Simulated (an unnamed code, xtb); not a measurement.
Pulling on the P1–H2 bond in PH3 (SMILES P) (multiplicity 1 held, fragments rigid). Energies count from the point at 1.419 Å.
Geometry at that point (charge 0, multiplicity 1):
```xyz
4

P     -0.00103     0.00010     0.12823
H     -0.48091     1.08788    -0.64594
H      1.19075    -0.12374    -0.63151
H     -0.69435    -0.96568    -0.64601
```

```csv
level,energy at R = 4.540 Å (kcal/mol),cost
GFN2-xTB,96.97,-
R-HF/cc-pV(D+d)Z,172.51,-
U-HF/cc-pV(D+d)Z,63.14,-
R-MP2/cc-pV(D+d)Z,109.15,-
U-MP2/cc-pV(D+d)Z,80.22,-
R-SCS-MP2/cc-pV(D+d)Z,96.93,-
U-SCS-MP2/cc-pV(D+d)Z,81.90,-
R-CCSD/cc-pV(D+d)Z,91.88,-
U-CCSD/cc-pV(D+d)Z,81.86,-
R-CCSD(T)/cc-pV(D+d)Z,72.98,-
U-CCSD(T)/cc-pV(D+d)Z,82.39,-
R-CCSDT/cc-pV(D+d)Z,82.61,-
R-CCSDT(Q)/cc-pV(D+d)Z,82.22,-
"CASSCF(2,2)/cc-pV(D+d)Z",75.12,-
"SC-NEVPT2 on CASSCF(2,2)/cc-pV(D+d)Z",78.86,×1
"FIC-NEVPT4(SD) on CASSCF(2,2)/cc-pV(D+d)Z",81.12,×1
"FIC-MRCISD on CASSCF(2,2)/cc-pV(D+d)Z",81.69,-
"FIC-MRCISD+Q on CASSCF(2,2)/cc-pV(D+d)Z",82.23,×1
```

The rows run from 63.14 (U-HF/cc-pV(D+d)Z) to 172.51 kcal/mol (R-HF/cc-pV(D+d)Z). In cc-pV(D+d)Z the value moves U-HF 63.14, U-MP2 80.22, U-CCSD 81.86, U-CCSD(T) 82.39, a shift of 19.24 from U-HF to U-CCSD(T). At this long bond R-CCSD ends too high (91.88) and R-CCSD(T) too low (72.98), beside 82.22 from R-CCSDT(Q) and 82.23 from FIC-MRCISD+Q: this is a failure of those two methods on a closed-shell reference, not the bond's true energy.

R- and RO- levels are restricted; in cc, def2 and unpolarised 6-31G sets they are followed outwards from rest. U- levels take the lowest unrestricted solution at each point, which mixes spins at long bonds. Active spaces are followed from a long bond inwards. Curves can end on different states.

Frozen-core correlation.

Doubts at one or more of the structures used: a restricted determinant that unrestricted orbitals would lower (R-HF/cc-pV(D+d)Z, R-MP2/cc-pV(D+d)Z, R-SCS-MP2/cc-pV(D+d)Z, R-CCSD/cc-pV(D+d)Z, R-CCSD(T)/cc-pV(D+d)Z, R-CCSDT/cc-pV(D+d)Z, R-CCSDT(Q)/cc-pV(D+d)Z); a spin-contaminated determinant (U-HF/cc-pV(D+d)Z, U-MP2/cc-pV(D+d)Z, U-SCS-MP2/cc-pV(D+d)Z, U-CCSD/cc-pV(D+d)Z, U-CCSD(T)/cc-pV(D+d)Z); other coupled-cluster roots lie near (R-CCSD/cc-pV(D+d)Z, R-CCSD(T)/cc-pV(D+d)Z, R-CCSDT/cc-pV(D+d)Z, R-CCSDT(Q)/cc-pV(D+d)Z); T1 above 0.05 (R-CCSD/cc-pV(D+d)Z, R-CCSD(T)/cc-pV(D+d)Z, R-CCSDT/cc-pV(D+d)Z, R-CCSDT(Q)/cc-pV(D+d)Z).

Run with the unnamed code with Gaussian orbitals; xtb for the GFN methods. Each number belongs to the level named beside it. The GFN methods have no spin term and hold the electronic entropy of 300 K.

Costs are rough ratios of core time to FIC-NEVPT4(SD) on CASSCF(2,2)/cc-pV(D+d)Z (about 1.6 s over the structures, on one shared machine); a dash marks a level with no comparable run of its own.
